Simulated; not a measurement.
The input, for the program:

```yaml
crystal:
  periodic: [false, false, false]
  atoms:
    - {symbol: B, position_ang: [0.000000, 0.000000, 0.918503]}
    - {symbol: Be, position_ang: [0.000000, 0.000000, -1.173818]}
    - {symbol: H, position_ang: [0.000000, 1.120553, 1.657796]}
    - {symbol: H, position_ang: [0.000000, -1.120553, 1.657796]}
    - {symbol: H, position_ang: [0.000000, 0.000000, -2.671971]}
basis:
  gaussian: {orbitals: 6-31G, point_charges: [{charge: 1.00, position_ang: [3.354, 0.084, -0.382]}]}
correlation: {active_space: {ras: {orbitals: [4, 0, 18], electrons: 8, max_holes: 2, max_particles: 2}, fixed_orbitals: true}}
accuracy: high
output: {forces: true}
```

```sh
$ dft run in.yaml --threads 1 --pin off --events-out ev --progress --plain --max-ram 2393MiB
```

Log:

```
590 factors; integrals over basis functions are off by at most 3.0e-9 eV
mean field evaluation 1: about -1113.4041 eV, gradient 1.1e1 eV
mean field evaluation 2: about -1113.3983 eV, gradient 1.1e1 eV
mean field evaluation 4: about -1114.2705 eV, gradient 5.8e-1 eV
mean field evaluation 8: about -1114.2726 eV, gradient 1.7e-4 eV
mean field -1114.27255110 eV, -40.9487609720 hartree, gradient 2.3e-8 eV, S^2 0.000000; 0 other end points of the search recorded, 0 dependent functions left out
reference -1114.27255110 eV, -40.9487609720 hartree; 6, 6 occupied and 18, 18 virtual orbitals, 590 factors
state -1116.99218337 eV, -41.0487056143 hartree
the calculation of the forces begins
Total energy: -1116.99218337 eV, -41.0487056143 hartree
Atom 0 at     0.000000     0.000000     0.918503 Å, force     0.173338     0.000107     1.318252 eV/Å
Atom 1 at     0.000000     0.000000    -1.173818 Å, force    -0.307243    -0.013561    -0.274323 eV/Å
Atom 2 at     0.000000     1.120553     1.657796 Å, force    -0.017927    -1.843672    -1.328596 eV/Å
Atom 3 at     0.000000    -1.120553     1.657796 Å, force    -0.027404     1.848963    -1.338488 eV/Å
Atom 4 at     0.000000     0.000000    -2.671971 Å, force     0.183048     0.005092     1.635955 eV/Å
Dipole moment:    -0.275146    -0.007968     0.056791 e Å
```

Forces (eV/Å):
```
B    0.173  0.000  1.318
Be  -0.307 -0.014 -0.274
H   -0.018 -1.844 -1.329
H   -0.027  1.849 -1.338
H    0.183  0.005  1.636
```

Ran on 1 thread of Arm Neoverse V1, shared host: 0.7 s wall, 0.08 GiB peak host memory.
